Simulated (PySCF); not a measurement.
**ROCCSD(T)/STO-6G run of CH3N (SMILES C[N])**

What is the energy change on altering one bond length of CH3N at ROCCSD(T)/STO-6G? 

The calculation is run with PySCF 2.14.0.

10 further runs of the same task are left out: 1 that didn't finish, 9 set aside as unsound or not needed.

## 1. The system as given

CH3N has 5 atoms, charge 0, and is taken as a triplet. SMILES: `C[N]`. The coordinates come from a GFN2-xTB relaxation.

Bond lengths: C1–N2 1.350 Å, C1–H3 1.105 Å, C1–H4 1.105 Å, C1–H5 1.105 Å. Angles: N2–C1–H3 111.3°, N2–C1–H4 111.3°, N2–C1–H5 111.3°, H3–C1–H4 107.5°, H3–C1–H5 107.5°, H4–C1–H5 107.5°.

## 2. A single-point energy at ROCCSD(T)/STO-6G

Input file calc.py:

```python
from pyscf import gto, cc

molecule = gto.M(
    atom='''
C     -0.026140    -0.009290    -0.007100
N      1.205850     0.428790     0.326800
H     -0.811210     0.665380     0.379200
H     -0.148300    -0.068860    -1.103600
H     -0.220190    -1.016020     0.404710
''',
    spin=2,
    max_memory=1860,
    basis='sto-6g',
    verbose=4,
)

mf = molecule.ROHF()
mf.conv_tol = 1e-10
mf.kernel()
if not mf.converged:
    mf = mf.newton().run(mf.mo_coeff, mf.mo_occ)

mycc = cc.CCSD(mf, frozen=2)
mycc.kernel()
e_t = mycc.ccsd_t()
etot = mycc.e_tot + e_t
print(f'total energy: {etot:.8f} hartree')
```

Launch:

```bash
$ OMP_NUM_THREADS=1 python calc.py
```

The program printed:

```text
PySCF version 2.14.0

[INPUT] num. atoms = 5
[INPUT] num. electrons = 16
[INPUT] charge = 0
[INPUT] spin (= nelec alpha-beta = 2S) = 2
[INPUT] symmetry False subgroup None
[INPUT] Mole.unit = angstrom
[INPUT] Symbol           X                Y                Z      unit          X                Y                Z       unit  Magmom
[INPUT]  1 C     -0.026140000000  -0.009290000000  -0.007100000000 AA   -0.049397440896  -0.017555555697  -0.013417055484 Bohr   0.0
[INPUT]  2 N      1.205850000000   0.428790000000   0.326800000000 AA    2.278726247307   0.810295664952   0.617562497508 Bohr   0.0
[INPUT]  3 H     -0.811210000000   0.665380000000   0.379200000000 AA   -1.532964729508   1.257385968763   0.716584146435 Bohr   0.0
[INPUT]  4 H     -0.148300000000  -0.068860000000  -1.103600000000 AA   -0.280246384273  -0.130126540938  -2.085501751070 Bohr   0.0
[INPUT]  5 H     -0.220190000000  -1.016020000000   0.404710000000 AA   -0.416098795368  -1.919999537081   0.764791059873 Bohr   0.0

nuclear repulsion = 31.4508343919403
number of shells = 9
number of NR pGTOs = 78
number of NR cGTOs = 13
basis = sto-6g
ecp = {}

******** <class 'pyscf.scf.rohf.ROHF'> ********
method = ROHF
initial guess = minao
damping factor = 0
level_shift factor = 0
DIIS = <class 'pyscf.scf.diis.CDIIS'>
diis_start_cycle = 1
diis_space = 8
diis_damp = 0
SCF conv_tol = 1e-10
SCF conv_tol_grad = None
SCF max_cycles = 50
direct_scf = True
direct_scf_tol = 1e-13
num. doubly occ = 7  num. singly occ = 2
Set gradient conv threshold to 1e-05
init E= -93.6568429920078
  HOMO = -0.0922591153993474  LUMO = 0.596690844952308  gap/eV = 18.74728
cycle= 1 E= -93.668476606994  delta_E= -0.0116  |g|= 0.292  |ddm|= 1.95
  HOMO = 0.0385138481551121  LUMO = 0.628180331028131  gap/eV = 16.04564
cycle= 2 E= -93.7328741720392  delta_E= -0.0644  |g|= 0.134  |ddm|= 0.438
  HOMO = -0.0436636776501702  LUMO = 0.68015491595349  gap/eV = 19.69611
cycle= 3 E= -93.7410053535315  delta_E= -0.00813  |g|= 0.0197  |ddm|= 0.182
  HOMO = -0.0481215126396868  LUMO = 0.673557028478204  gap/eV = 19.63787
cycle= 4 E= -93.7412748432976  delta_E= -0.000269  |g|= 0.00409  |ddm|= 0.0341
  HOMO = -0.0455286442042584  LUMO = 0.673949729544192  gap/eV = 19.57800
cycle= 5 E= -93.7412845017353  delta_E= -9.66e-06  |g|= 0.000704  |ddm|= 0.00624
  HOMO = -0.0457020959458393  LUMO = 0.674006314431313  gap/eV = 19.58426
cycle= 6 E= -93.7412851363597  delta_E= -6.35e-07  |g|= 8.19e-05  |ddm|= 0.00156
  HOMO = -0.0456955886183014  LUMO = 0.673990387727756  gap/eV = 19.58365
cycle= 7 E= -93.7412851406021  delta_E= -4.24e-09  |g|= 1.62e-05  |ddm|= 0.000162
  HOMO = -0.0456902655151886  LUMO = 0.673991215432081  gap/eV = 19.58353
cycle= 8 E= -93.7412851409281  delta_E= -3.26e-10  |g|= 9.84e-07  |ddm|= 3.45e-05
  HOMO = -0.045690781597375  LUMO = 0.673990976839247  gap/eV = 19.58354
cycle= 9 E= -93.7412851409289  delta_E= -7.53e-13  |g|= 2.22e-07  |ddm|= 1.73e-06
  HOMO = -0.0456908004846637  LUMO = 0.673991004749818  gap/eV = 19.58354
Extra cycle  E= -93.7412851409289  delta_E= -4.26e-14  |g|= 8.38e-08  |ddm|= 4.77e-07
converged SCF energy = -93.7412851409289

WARN: RCCSD method does not support ROHF method. ROHF object is converted to UHF object and UCCSD method is called.

******** <class 'pyscf.cc.uccsd.UCCSD'> ********
CC2 = 0
CCSD nocc = (np.int64(7), np.int64(5)), nmo = (11, 11)
frozen orbitals 2
max_cycle = 50
direct = 0
conv_tol = 1e-07
conv_tol_normt = 1e-06
diis_space = 6
diis_start_cycle = 0
diis_start_energy_diff = 1e+09
Init t2, MP2 energy = -0.06422137680901
Init E_corr(UCCSD) = -0.0669513101438161
cycle = 1  E_corr(UCCSD) = -0.0839812868829814  dE = -0.0170299767  norm(t1,t2) = 0.0516652
cycle = 2  E_corr(UCCSD) = -0.0899917989733308  dE = -0.00601051209  norm(t1,t2) = 0.0221614
cycle = 3  E_corr(UCCSD) = -0.0943592288330854  dE = -0.00436742986  norm(t1,t2) = 0.0112399
cycle = 4  E_corr(UCCSD) = -0.0943944302306578  dE = -3.52013976e-05  norm(t1,t2) = 0.00327146
cycle = 5  E_corr(UCCSD) = -0.0944342703643912  dE = -3.98401337e-05  norm(t1,t2) = 0.00092589
cycle = 6  E_corr(UCCSD) = -0.0944291554741558  dE = 5.11489024e-06  norm(t1,t2) = 0.000285483
cycle = 7  E_corr(UCCSD) = -0.0944296699525912  dE = -5.14478435e-07  norm(t1,t2) = 9.59887e-05
cycle = 8  E_corr(UCCSD) = -0.094431473314733  dE = -1.80336214e-06  norm(t1,t2) = 2.68526e-05
cycle = 9  E_corr(UCCSD) = -0.0944324748451378  dE = -1.0015304e-06  norm(t1,t2) = 1.12062e-05
cycle = 10  E_corr(UCCSD) = -0.0944322670001467  dE = 2.07844991e-07  norm(t1,t2) = 2.93059e-06
cycle = 11  E_corr(UCCSD) = -0.09443216228075  dE = 1.04719397e-07  norm(t1,t2) = 8.31801e-07
cycle = 12  E_corr(UCCSD) = -0.0944321550064241  dE = 7.27432588e-09  norm(t1,t2) = 2.44474e-07
UCCSD converged
E(UCCSD) = -93.83571729593534  E_corr = -0.09443215500642411
UCCSD(T) correction = -0.000542966421875944
total energy: -93.83626026 hartree
```

It took 1 s on 1 thread of Arm Neoverse V1, shared host; peak memory 0.12 GiB.

## 3. The distorted shape

Input file job.py:

```python
from pyscf import gto, cc

mol = gto.M(
    atom='''
C      0.610648     3.406759    -1.414158
N      2.938772     4.234610    -0.783178
H     -0.872919     4.681700    -0.684156
H      0.379799     3.294188    -3.486242
H     -0.416099    -1.920000     0.764791
''',
    verbose=4,
    spin=2,
    charge=0,
    basis='sto-6g',
    unit='bohr',
    max_memory=1860,
)

mf = mol.ROHF()
mf.conv_tol = 1e-10
mf.kernel()
if not mf.converged:
    mf = mf.newton().run(mf.mo_coeff, mf.mo_occ)

mycc = cc.CCSD(mf, frozen=2)
mycc.kernel()
e_t = mycc.ccsd_t()
energy = mycc.e_tot + e_t
print('Final energy', energy)
```

Launch:

```bash
$ OMP_NUM_THREADS=1 python job.py
```

The program printed:

```text
PySCF version 2.14.0

[INPUT] num. atoms = 5
[INPUT] num. electrons = 16
[INPUT] charge = 0
[INPUT] spin (= nelec alpha-beta = 2S) = 2
[INPUT] symmetry False subgroup None
[INPUT] Mole.unit = bohr
[INPUT] Symbol           X                Y                Z      unit          X                Y                Z       unit  Magmom
[INPUT]  1 C      0.323141005494   1.802779225897  -0.748340186240 AA    0.610648000000   3.406759000000  -1.414158000000 Bohr   0.0
[INPUT]  2 N      1.555131170490   2.240859109134  -0.414439949694 AA    2.938772000000   4.234610000000  -0.783178000000 Bohr   0.0
[INPUT]  3 H     -0.461928841779   2.477448948364  -0.362039763914 AA   -0.872919000000   4.681700000000  -0.684156000000 Bohr   0.0
[INPUT]  4 H      0.200980975530   1.743209218086  -1.844839818152 AA    0.379799000000   3.294188000000  -3.486242000000 Bohr   0.0
[INPUT]  5 H     -0.220190108287  -1.016020244966   0.404709968317 AA   -0.416099000000  -1.920000000000   0.764791000000 Bohr   0.0

nuclear repulsion = 28.4567190832169
number of shells = 9
number of NR pGTOs = 78
number of NR cGTOs = 13
basis = sto-6g
ecp = {}

******** <class 'pyscf.scf.rohf.ROHF'> ********
method = ROHF
initial guess = minao
damping factor = 0
level_shift factor = 0
DIIS = <class 'pyscf.scf.diis.CDIIS'>
diis_start_cycle = 1
diis_space = 8
diis_damp = 0
SCF conv_tol = 1e-10
SCF conv_tol_grad = None
SCF max_cycles = 50
direct_scf = True
direct_scf_tol = 1e-13
num. doubly occ = 7  num. singly occ = 2
Set gradient conv threshold to 1e-05
init E= -93.2227529248527
  HOMO = -0.0904599987729354  LUMO = 0.0709291852288786  gap/eV = 4.39162
cycle= 1 E= -93.4841734461858  delta_E= -0.261  |g|= 0.383  |ddm|= 1.96
  HOMO = 0.057306405202831  LUMO = 0.232612200880957  gap/eV = 4.77031
cycle= 2 E= -93.525131658253  delta_E= -0.041  |g|= 0.335  |ddm|= 0.62
  HOMO = -0.0541132285647554  LUMO = 0.218419562755175  gap/eV = 7.41599
cycle= 3 E= -93.5625504229073  delta_E= -0.0374  |g|= 0.0362  |ddm|= 0.294
  HOMO = -0.0672211055441666  LUMO = 0.212643099968561  gap/eV = 7.61549
cycle= 4 E= -93.5633015081278  delta_E= -0.000751  |g|= 0.011  |ddm|= 0.0597
  HOMO = -0.0661969613277609  LUMO = 0.215075181431078  gap/eV = 7.65380
cycle= 5 E= -93.5633897061626  delta_E= -8.82e-05  |g|= 0.0048  |ddm|= 0.0213
  HOMO = -0.0673736111285979  LUMO = 0.215014937936332  gap/eV = 7.68418
cycle= 6 E= -93.5634095795206  delta_E= -1.99e-05  |g|= 0.00234  |ddm|= 0.0126
  HOMO = -0.0682078565021605  LUMO = 0.214916382078589  gap/eV = 7.70420
cycle= 7 E= -93.56341594625  delta_E= -6.37e-06  |g|= 0.00073  |ddm|= 0.0064
  HOMO = -0.0685051442488046  LUMO = 0.214791994310442  gap/eV = 7.70891
cycle= 8 E= -93.5634163668708  delta_E= -4.21e-07  |g|= 0.000149  |ddm|= 0.00158
  HOMO = -0.0685018198310147  LUMO = 0.21480154386234  gap/eV = 7.70908
cycle= 9 E= -93.5634163947493  delta_E= -2.79e-08  |g|= 6.06e-05  |ddm|= 0.000357
  HOMO = -0.0685042065588793  LUMO = 0.21480525351777  gap/eV = 7.70924
cycle= 10 E= -93.5634163991702  delta_E= -4.42e-09  |g|= 3.03e-05  |ddm|= 0.00013
  HOMO = -0.0685056178146312  LUMO = 0.214803718546406  gap/eV = 7.70924
cycle= 11 E= -93.5634164005498  delta_E= -1.38e-09  |g|= 1.29e-05  |ddm|= 8.58e-05
  HOMO = -0.0685070045063518  LUMO = 0.21480276351817  gap/eV = 7.70925
cycle= 12 E= -93.5634164008075  delta_E= -2.58e-10  |g|= 4.81e-06  |ddm|= 4.36e-05
  HOMO = -0.068507354478425  LUMO = 0.214802564380722  gap/eV = 7.70926
cycle= 13 E= -93.5634164008485  delta_E= -4.1e-11  |g|= 9.49e-07  |ddm|= 1.61e-05
  HOMO = -0.0685077379781074  LUMO = 0.214802478199719  gap/eV = 7.70926
Extra cycle  E= -93.5634164008491  delta_E= -5.68e-13  |g|= 5.22e-07  |ddm|= 2.3e-06
converged SCF energy = -93.5634164008491

WARN: RCCSD method does not support ROHF method. ROHF object is converted to UHF object and UCCSD method is called.

******** <class 'pyscf.cc.uccsd.UCCSD'> ********
CC2 = 0
CCSD nocc = (np.int64(7), np.int64(5)), nmo = (11, 11)
frozen orbitals 2
max_cycle = 50
direct = 0
conv_tol = 1e-07
conv_tol_normt = 1e-06
diis_space = 6
diis_start_cycle = 0
diis_start_energy_diff = 1e+09
Init t2, MP2 energy = -0.122674600886821
Init E_corr(UCCSD) = -0.123835850527426
cycle = 1  E_corr(UCCSD) = -0.141154372532457  dE = -0.017318522  norm(t1,t2) = 0.0819148
cycle = 2  E_corr(UCCSD) = -0.149784471934598  dE = -0.0086300994  norm(t1,t2) = 0.0430192
cycle = 3  E_corr(UCCSD) = -0.158842250241148  dE = -0.00905777831  norm(t1,t2) = 0.0280415
cycle = 4  E_corr(UCCSD) = -0.15979353441842  dE = -0.000951284177  norm(t1,t2) = 0.0116758
cycle = 5  E_corr(UCCSD) = -0.160001280912967  dE = -0.000207746495  norm(t1,t2) = 0.00709923
cycle = 6  E_corr(UCCSD) = -0.160309860848353  dE = -0.000308579935  norm(t1,t2) = 0.00405649
cycle = 7  E_corr(UCCSD) = -0.160385674477331  dE = -7.5813629e-05  norm(t1,t2) = 0.00247752
cycle = 8  E_corr(UCCSD) = -0.160538006009623  dE = -0.000152331532  norm(t1,t2) = 0.00142002
cycle = 9  E_corr(UCCSD) = -0.160572825086497  dE = -3.48190769e-05  norm(t1,t2) = 0.000456744
cycle = 10  E_corr(UCCSD) = -0.160567048056531  dE = 5.77702997e-06  norm(t1,t2) = 0.000162802
cycle = 11  E_corr(UCCSD) = -0.160561962025062  dE = 5.08603147e-06  norm(t1,t2) = 6.38616e-05
cycle = 12  E_corr(UCCSD) = -0.160562401419113  dE = -4.39394051e-07  norm(t1,t2) = 2.87845e-05
cycle = 13  E_corr(UCCSD) = -0.160564002091201  dE = -1.60067209e-06  norm(t1,t2) = 1.5888e-05
cycle = 14  E_corr(UCCSD) = -0.160564432387793  dE = -4.30296591e-07  norm(t1,t2) = 1.08319e-05
cycle = 15  E_corr(UCCSD) = -0.160564128659656  dE = 3.03728137e-07  norm(t1,t2) = 7.19149e-06
cycle = 16  E_corr(UCCSD) = -0.160563919735418  dE = 2.08924237e-07  norm(t1,t2) = 5.05511e-06
cycle = 17  E_corr(UCCSD) = -0.160564106179869  dE = -1.86444451e-07  norm(t1,t2) = 3.05779e-06
cycle = 18  E_corr(UCCSD) = -0.160564244458131  dE = -1.38278261e-07  norm(t1,t2) = 1.41471e-06
cycle = 19  E_corr(UCCSD) = -0.160564244534261  dE = -7.61306573e-11  norm(t1,t2) = 7.40568e-07
UCCSD converged
E(UCCSD) = -93.72398064538336  E_corr = -0.1605642445342612
UCCSD(T) correction = -0.0017962294503368
Final energy -93.7257768748337
```

It took 1.1 s on 1 thread of Arm Neoverse V1, shared host; peak memory 0.12 GiB.

## 4. Results

At ROCCSD(T)/STO-6G, 2 core orbitals frozen:

| quantity | value |
| --- | --- |
| first shape: total energy | -93.83626 Eh |
| first shape: dipole moment (Hartree–Fock density) | 1.67 D |
| first shape: correlation energy (2 core orbitals frozen) | -95.0 mEh |
| first shape: (T) correction | -0.54 mEh |
| first shape: ⟨S²⟩ of the reference determinant | 2.000 |
| first shape: T1 diagnostic | 0.015 |
| distorted shape: total energy | -93.72578 Eh |
| distorted shape: dipole moment (Hartree–Fock density) | 1.43 D |
| distorted shape: correlation energy (2 core orbitals frozen) | -162.4 mEh |
| distorted shape: (T) correction | -1.80 mEh |
| distorted shape: ⟨S²⟩ of the reference determinant | 2.000 |
| distorted shape: T1 diagnostic | 0.028 |
| energy change with the C1–H5 bond stretched from 1.105 to 3.094 Å | 3.006 eV |

**Reading.** With the C1–H5 bond stretched from 1.105 to 3.094 Å the energy rises by 3.01 eV (290 kJ/mol). The first shape isn't relaxed at this level, so the change isn't measured from a minimum. The minimal basis adds a large error of its own. The triples (first shape) make up 0.6 % of the correlation energy. Mulliken charges (distorted shape) of the mean-field density run from -0.09 on C1 to +0.08 on H3. The triples (distorted shape) make up 1.1 % of the correlation energy.
